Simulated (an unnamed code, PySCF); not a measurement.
Stretching the N1–H2 bond in NH3 (SMILES N) (multiplicity 1 held, fragments rigid). Energies count from the point at 1.014 Å.
Geometry at that point (charge 0, multiplicity 1):
```xyz
4

N      0.00036    -0.00091     0.11165
H     -0.58557    -0.73738    -0.26462
H     -0.34891     0.87822    -0.25226
H      0.93195    -0.13449    -0.26464
```

Restricted levels (R-, RO-) in cc, def2 and unpolarised 6-31G sets keep to the state of the molecule at rest. Active spaces are followed from a long bond inwards. Of the coupled-cluster curves, these end over 12 kcal/mol above U-CCSD(T), on another limit or by the restricted method's failure: R-CCSD/cc-pVTZ. Levels need not reach the same state.

Cores are frozen in the correlated methods. Rows in 6-31G* carry no dispersion term and start afresh at each structure (6-31G* with six Cartesian d functions). MP2/6-31G* freezes PySCF's default core.

Run with the unnamed code; PySCF for 6-31G* rows.

Energies in kcal/mol.

```json
[
 {"R (Å)": "0.811", "R-PBE/cc-pVTZ": "34.5", "R-MP2/6-31G*": "35.5", "R-CCSD/cc-pVTZ": "32.7", "FIC-MRCISD+Q on CASSCF(2,2)/cc-pVTZ": "32.9"},
 {"R (Å)": "0.912", "R-PBE/cc-pVTZ": "7.2", "R-MP2/6-31G*": "7.1", "R-CCSD/cc-pVTZ": "6.2", "FIC-MRCISD+Q on CASSCF(2,2)/cc-pVTZ": "6.3"},
 {"R (Å)": "1.014", "R-PBE/cc-pVTZ": "0.0", "R-MP2/6-31G*": "0.0", "R-CCSD/cc-pVTZ": "0.0", "FIC-MRCISD+Q on CASSCF(2,2)/cc-pVTZ": "0.0"},
 {"R (Å)": "1.115", "R-PBE/cc-pVTZ": "3.6", "R-MP2/6-31G*": "4.2", "R-CCSD/cc-pVTZ": "4.6", "FIC-MRCISD+Q on CASSCF(2,2)/cc-pVTZ": "4.5"},
 {"R (Å)": "1.216", "R-PBE/cc-pVTZ": "12.6", "R-MP2/6-31G*": "14.2", "R-CCSD/cc-pVTZ": "14.7", "FIC-MRCISD+Q on CASSCF(2,2)/cc-pVTZ": "14.4"},
 {"R (Å)": "1.368", "R-PBE/cc-pVTZ": "30.5", "R-MP2/6-31G*": "33.4", "R-CCSD/cc-pVTZ": "33.8", "FIC-MRCISD+Q on CASSCF(2,2)/cc-pVTZ": "33.1"},
 {"R (Å)": "1.520", "R-PBE/cc-pVTZ": "49.1", "R-MP2/6-31G*": "53.4", "R-CCSD/cc-pVTZ": "53.4", "FIC-MRCISD+Q on CASSCF(2,2)/cc-pVTZ": "52.1"},
 {"R (Å)": "1.774", "R-PBE/cc-pVTZ": "77.0", "R-MP2/6-31G*": "83.2", "R-CCSD/cc-pVTZ": "81.3", "FIC-MRCISD+Q on CASSCF(2,2)/cc-pVTZ": "78.3"},
 {"R (Å)": "2.027", "R-PBE/cc-pVTZ": "99.0", "R-MP2/6-31G*": "106.4", "R-CCSD/cc-pVTZ": "101.0", "FIC-MRCISD+Q on CASSCF(2,2)/cc-pVTZ": "95.3"},
 {"R (Å)": "2.331", "R-PBE/cc-pVTZ": "118.0", "R-MP2/6-31G*": "125.4", "R-CCSD/cc-pVTZ": "115.0", "FIC-MRCISD+Q on CASSCF(2,2)/cc-pVTZ": "105.5"},
 {"R (Å)": "2.737", "R-PBE/cc-pVTZ": "134.3", "R-MP2/6-31G*": "137.4", "R-CCSD/cc-pVTZ": "123.4", "FIC-MRCISD+Q on CASSCF(2,2)/cc-pVTZ": "110.4"},
 {"R (Å)": "3.243", "R-PBE/cc-pVTZ": "145.5", "R-MP2/6-31G*": "135.3", "R-CCSD/cc-pVTZ": "127.1", "FIC-MRCISD+Q on CASSCF(2,2)/cc-pVTZ": "111.9"}
]
```

Doubts at one or more of the structures used: a restricted determinant that unrestricted orbitals would lower (R-PBE/cc-pVTZ, R-MP2/6-31G*, R-CCSD/cc-pVTZ); other coupled-cluster roots lie near (R-CCSD/cc-pVTZ); T1 above 0.05 (R-CCSD/cc-pVTZ).
